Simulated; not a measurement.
Reading a saddle point

A first-order saddle point of CH7NSi, closed shell, PBE0-D4/def2-TZVP, with one imaginary mode of 1574i cm⁻¹:

Si1  (-1.008, 1.250, 0.140)
N2  (0.312, 0.093, -0.538)
C3  (0.456, -1.184, 0.123)
H4  (-0.967, 0.180, -1.060)
H5  (-0.468, 2.587, -0.259)
H6  (-0.893, 1.206, 1.639)
H7  (1.159, 0.450, -0.961)
H8  (0.939, -1.922, -0.521)
H9  (1.016, -1.103, 1.062)
H10  (-0.545, -1.556, 0.375)
(Å)

Computed with an electronic-structure code (basis: def2-TZVPP and def2-QZVPP); correlated methods freeze the cores. Extrapolation: Hartree–Fock as exp(−7.88 √X), correlation as X^−2.97.

**Question.** Which contacts change along the imaginary mode, and what lies on either side? (A judgement: the text doesn't fix the answer.)

**Answer.** By the calculation: The step is CH₇NSi ([CH3][NH][SiH3]) → CH₅N ([CH3][NH2]) + SiH₂ (still joined by a long Si–N bond), with the molecules in contact on both sides. Shortening one way: N2–H4; lengthening the same way: Si1–N2, Si1–H4.
```csv
pair,one side (Å),saddle (Å),other side (Å)
N2–H4,2.61,1.38,1.02
Si1–N2,1.72,1.88,2.01
Si1–H4,1.49,1.61,2.51
```

**Question.** Which side is lower, and how far does the saddle lie above each? (To be estimated.)

**Answer.** The calculation gives: The side with Si1–N2, Si1–H4 short is lower by 32.94 kcal/mol; the saddle lies 71.47 kcal/mol above it and 38.54 kcal/mol above the other (CCSD(T) at an estimated basis limit (MP2 extrapolated from triple and quadruple zeta, plus CCSD(T) − MP2 in triple zeta); electronic energies).

The T1 diagnostic stays at or below 0.013. The restricted Hartree–Fock reference is unstable towards an unrestricted one at one or more of these structures.

Losses and insertions of silylenes and their heavier kin drive the gas-phase chemistry of silicon and germanium vapour deposition.

Labels in which every atom is bracketed show which atoms are joined, not bond orders.

For scale, one of the runs: CCSD(T)/def2-TZVPP, 202 basis functions, launched by `dft run in.yaml --threads 2 --pin off --events-out ev --progress --plain --max-ram 4352MiB`. Hardware: 2 CPU threads of an Arm Neoverse V1, shared host. Wall time 52 s; peak host memory 2.5 GiB.
